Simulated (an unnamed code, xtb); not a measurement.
**A geometry optimisation of CH2F2N2 with r2SCAN-D4/def2-SVP**

The starting geometry of this gas-phase singlet has its atoms placed at random.

```xyz
7

C     0.0233    0.7742   -1.0124
F    -0.3931    0.1976    0.2535
F     0.0661    2.1995   -0.1653
N     0.7223   -2.1684   -0.1140
N     0.4542   -0.8235   -1.3322
H     0.7710   -1.7243   -1.0673
H     1.2332    0.5224   -1.2381
```

Question: One run relaxed it with r2SCAN-D4/def2-SVP. What is a likely outcome?

Answer: It ends as `[H]/N=N/C(F)F`. Distances that change by over a tenth: C1–H7 (1.26 → 1.11 Å). Contacts that open: N5–H6 (0.99 → 1.82 Å). Contacts that close: C1–F3 (1.66 → 1.35 Å), C1–N5 (1.69 → 1.46 Å), N4–N5 (1.83 → 1.24 Å).

The energy falls by 14.34 eV over 18 steps:

| step | E − E(last) (eV) |
| --- | --- |
| 1 | 14.342 |
| 3 | 8.994 |
| 5 | 4.653 |
| 7 | 1.418 |
| 9 | 0.202 |
| 10 | 0.071 |
| 12 | 0.019 |
| 14 | 0.012 |
| 16 | 0.001 |
| 18 | 0.000 |

Final geometry (Å):

```
atom    x (Å)    y (Å)    z (Å)
   C   0.3976   0.6237  -0.4870
   F  -0.1163   0.3758   0.7275
   F  -0.4383   1.4500  -1.1440
   N   0.4807  -1.6239  -0.6862
   N   0.5514  -0.5656  -1.3229
   H   0.6116  -2.3848  -1.3815
   H   1.3903   1.1024  -0.3816
```

From the same start GFN2-xTB reaches the same bonding as this run.

From so rough a start the end depends on the optimiser's path, so another program may land elsewhere. No frequencies were run, so the end isn't proven a minimum. Run with the unnamed code, 2.1 min on 1 thread of AMD EPYC (Zen 3), with other jobs on the host.
